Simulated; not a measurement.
One composition, many first guesses: CH2Cl2. Multiplicity 1 throughout.

Calculation: PBE/def2-TZVP, restricted.

```json
[
 {"": "A", "start": "square pyramidal with the centre at the apex", "first stationary point": "minimum", "final structure": "same bonds, tetrahedral", "point group": "C2v", "ΔE (kcal/mol)": "0.0"},
 {"": "B", "start": "square planar, trans Cl/H, Cl/H", "first stationary point": "saddle of order 2 (C2v; four-coordinate with largest angles of 171° and 171°, trans Cl/H, Cl/H; against the end: C–Cl 2.08 against 1.78 Å; sorted bond angles differing by up to 63°)", "final structure": "same bonds, tetrahedral", "point group": "C2v", "ΔE (kcal/mol)": "0.0"},
 {"": "C", "start": "square pyramidal with the centre at the apex, arranged as in A but with shorter starting bonds", "first stationary point": "first-order saddle (Cs; already separated into CCl2 + H2, CCl2 bent, 109°; against the end: another conformation or arrangement)", "final structure": "separated CCl2 + H2 (closest contact Cl···H 3.5 Å), Cl[C]Cl.[H][H]", "point group": "C2v", "ΔE (kcal/mol)": "80.8"},
 {"": "D", "start": "seesaw, trans Cl/Cl", "first stationary point": "minimum", "final structure": "same bonds, tetrahedral", "point group": "C2v", "ΔE (kcal/mol)": "0.0"},
 {"": "E", "start": "seesaw, trans H/H", "first stationary point": "minimum", "final structure": "same bonds, tetrahedral", "point group": "C2v", "ΔE (kcal/mol)": "0.0"}
]
```

A symmetric start tends to keep its symmetry and may stop on a saddle point; such points were followed down their imaginary modes. ΔE is the electronic energy of the final structure above the lowest one found. Bonds are judged by distance (1.2 times the sum of covalent radii, 1.32 for bridging hydrogen, 1.5 where pieces are held stiffly; atoms across a flat four-ring of two O, N, S or halogen bridges, and doubly bridged s-block atoms, are not joined). A few starts can't show that the lowest structure is among them.
C: The multiplicity was held at 1; other spin states were not compared, and one may lie lower.
C: Distances between the pieces and their soft modes are only loosely converged.
